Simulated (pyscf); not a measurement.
Cl–Ge:–Cl [singlet] + hydrogen (H₂) + H atom (H•) → Cl–GeH•–Cl + hydrogen (H₂), a three-body hydrogen transfer: H• takes one atom of H₂ while the other binds to Ge (doublet surface; H–H broken, Ge–H, H–H formed). Structures and frequencies: ωB97X-D3(BJ)/def2-SVP in PySCF. Energies in kcal/mol from the separated reactants.

Small-basis levels: PySCF, no dispersion term, spherical d functions. AM1 to PM7: differences of heats of formation from MOPAC, which are fitted to 298 K values and so differ in kind from electronic energies by zero-point and thermal terms. GFN2-xTB: tblite. Open shells are spin-unrestricted. 

```tsv
level	barrier	reaction energy
SVWN5/6-31G*+LANL2DZ	-8.8	-42.2
BP86/6-31G*+LANL2DZ	0.8	-38.5
B3LYP/STO-3G	3.7	-71.7
M06-2X/6-31G*+LANL2DZ	6.5	-36.3
B3LYP/6-311+G**+LANL2DZ	4.1	-39.3
PBE/def2-SVP	…	-34.3
GFN2-xTB	-3.8	-7.7
PM6	-8.6	-34.7
PM7	…	-25.3
ωB97M-D3(BJ)/def2-TZVP	…	-36.4
```

### Question
Some entries are withheld; supply them.

### Answer

- PBE/def2-SVP, barrier: 0.5
- PM7, barrier: -13.9
- ωB97M-D3(BJ)/def2-TZVP, barrier: 5.5

Against the last row the barrier runs from -19.4 (PM7) to +1.0 kcal/mol (M06-2X/6-31G*+LANL2DZ). At SVWN5/6-31G*+LANL2DZ, GFN2-xTB, PM6, PM7 this geometry lies under one side, so the entry may be no barrier of that level: it is a single point on another level's saddle. ωB97M-D3(BJ)/def2-TZVP has limits of its own. This is the saddle that the search found; another between the same sides may lie lower. In the def2 sets elements up to Kr have no core potential.
